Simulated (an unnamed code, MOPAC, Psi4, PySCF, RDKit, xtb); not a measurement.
Pair of molecules: C2H2 (SMILES C#C) (first 4 atoms) with C2H2 (SMILES C#C); geometry from B3LYP-D3(BJ)/def2-TZVP, rigid monomers moved along the line of their centres of mass till H4···C6 is 3.10 Å.
(charge 0, multiplicity 1):
```xyz
8

C      0.02740    -0.06385    -1.16162
C     -0.01756     0.00860     0.03286
H      0.06688    -0.12775    -2.22157
H     -0.05589     0.07137     1.09554
C     -0.35862     0.51461     4.21033
C      0.34537    -0.44997     4.12608
H     -0.98318     1.37130     4.28901
H      0.97002    -1.30698     4.05107
```

```
level                                                     interaction energy (kcal/mol)  minus MP2/CBS(aug-cc-pVDZ, aug-cc-pVTZ) + ΔCCSD(T)/aug-cc-pVDZ  cost
--------------------------------------------------------  -----------------------------  --------------------------------------------------------------  ----
MMFF94                                                                            -0.41                                                            0.83     -
UFF                                                                               -0.45                                                            0.80     -
GFN-FF                                                                            -0.67                                                            0.57     -
PM3                                                                               -0.42                                                            0.82     -
HF/3-21G (no counterpoise)                                                        -1.55                                                           -0.30     -
HF/6-31G*                                                                         -0.86                                                            0.39     -
HF/6-31G* (no counterpoise)                                                       -1.30                                                           -0.05     -
HF/aug-cc-pVDZ                                                                    -0.74                                                            0.50     -
PBE/def2-TZVPPD                                                                   -1.05                                                            0.19    ×1
BP86/6-31G* (no counterpoise)                                                     -1.10                                                            0.15     -
r2SCAN/def2-TZVPPD                                                                -1.02                                                            0.22    ×2
B3LYP/3-21G (no counterpoise)                                                     -1.61                                                           -0.37     -
B3LYP/6-311+G** (no counterpoise)                                                 -0.77                                                            0.48     -
M06-2X/6-31G* (no counterpoise)                                                   -1.58                                                           -0.34     -
MP2/6-31G*                                                                        -1.03                                                            0.21     -
MP2/aug-cc-pVTZ                                                                   -1.27                                                           -0.03    ×2
SCS-MP2/aug-cc-pVTZ                                                               -1.10                                                            0.15     -
CCSD/aug-cc-pVDZ                                                                  -1.03                                                            0.22     -
MP2/CBS(aug-cc-pVDZ, aug-cc-pVTZ) + ΔCCSD(T)/aug-cc-pVDZ                          -1.24                                                            0.00   ×10
SAPT0/jun-cc-pV(D+d)Z                                                             -1.24                                                            0.00     -
```

 The comparison column counts from a level with limits of its own.

The rows run from -1.61 (B3LYP/3-21G (no counterpoise)) to -0.41 kcal/mol (MMFF94).

Counterpoise-corrected where a basis set is named; no monomer relaxation. Rows marked so take none. RDKit's UFF carries no charges.

Frozen-core correlation. CBS: X⁻³ extrapolation of the correlation energy, Hartree–Fock from the larger set. Rows in 3-21G, 6-311+G**, 6-31G* carry no dispersion term and start afresh at each structure (6-31G* with six Cartesian d functions). MP2/6-31G* freezes PySCF's default core. The state that PM3 reach isn't checked.

Programs: unnamed code (Gaussian orbitals); MOPAC for PM3 (differences of heats of formation); Psi4 for SAPT; PySCF for 3-21G rows, 6-311+G** rows, 6-31G* rows; RDKit for the force fields; xtb for the GFN methods. Each number belongs to the level named beside it.

Costs are rough ratios of core time to PBE/def2-TZVPPD (about 4 s over the structures, on one shared machine); a dash marks a level with no comparable run of its own.

The unnamed code is a quantum-chemistry and plane-wave program.
